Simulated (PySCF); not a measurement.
# Ionisation of 1-pentyne

Parent: 1-pentyne, `C#CCCC` (C5H8). Optimised structure (Å), atoms numbered from 1:
```
C     3.0172    0.0441   -0.3552
C     1.8349   -0.2113   -0.4184
C     0.4075   -0.4969   -0.4765
C    -0.4388    0.4197    0.4112
C    -1.9217    0.1005    0.3292
H     4.0667    0.2660   -0.3029
H     0.0675   -0.4150   -1.5242
H     0.2399   -1.5499   -0.1881
H    -0.0861    0.3311    1.4518
H    -0.2566    1.4663    0.1171
H    -2.1278   -0.9348    0.6453
H    -2.5113    0.7682    0.9748
H    -2.3007    0.2125   -0.6994
```

Level of theory: ωB97X-D3(BJ)/ma-def2-TZVP single points in PySCF, grid level 2; every species was optimised with PBE0-D3(BJ)/def2-SVP. ωB97X-D3(BJ) is ωB97X-V with D3(BJ) in place of VV10. Thermal corrections: PBE0-D3(BJ)/def2-SVP frequencies, unscaled, ideal gas at 298.15 K and 1 bar, quasi-RRHO entropy.

Frontier levels of the parent: HOMO -10.09 eV, LUMO 1.25 eV.

Oxidation to the radical cation:
* Vertical ionisation energy (electronic): 10.09 eV
* Adiabatic ionisation energy (with zero-point energy): 9.81 eV
* Adiabatic, electronic part: 9.90 eV
* Vertical gap at the product's structure: 9.52 eV
* Inner reorganisation energy (four-point): 567 meV
* Relaxation of product / of parent: 190 / 377 meV
* ⟨S²⟩ of the product: 0.758
* Largest spin populations: C1 0.57, C2 0.20, C4 0.12
* Largest changes of atomic charge: C1 0.31, C2 0.25, H (on C1) 0.08
* Distances that move most (Å): C3–C4 1.531 → 1.642; C2–C3 1.457 → 1.401; C1–C2 1.211 → 1.246; C4–C5 1.519 → 1.507
* Potential in acetonitrile: 7.51 V absolute, 2.96 V against Fc+/Fc computed at 4.54 V (solvation -14 → -235 kJ/mol)

Solvents are IEF-PCM continua (electrostatics only, gas-phase structures); absolute potentials refer to an electron at rest in vacuum. Fc+/Fc in acetonitrile, 4.54 V, is ωB97X-D3(BJ)/ma-def2-TZVP on PBE0-D3(BJ)/def2-SVP structures with GFN2-xTB thermal terms. Benchmark calculations put it near 5.0 V in acetonitrile and DMSO, so it is about 0.5 V low, and the value against it can read up to that much too high.

Measured values (NIST Chemistry WebBook, evaluated or the median of agreeing entries): adiabatic ionisation energy 10.10 eV (computed 9.81, difference -0.29).

Structures, frequencies and single points took 13 min of wall time on 1 thread of Arm Neoverse V1 (shared host), launched as `OMP_NUM_THREADS=1 python redox_run.py task.json out`.

Differences come from unrounded values, so a last digit can differ from that of the printed terms.
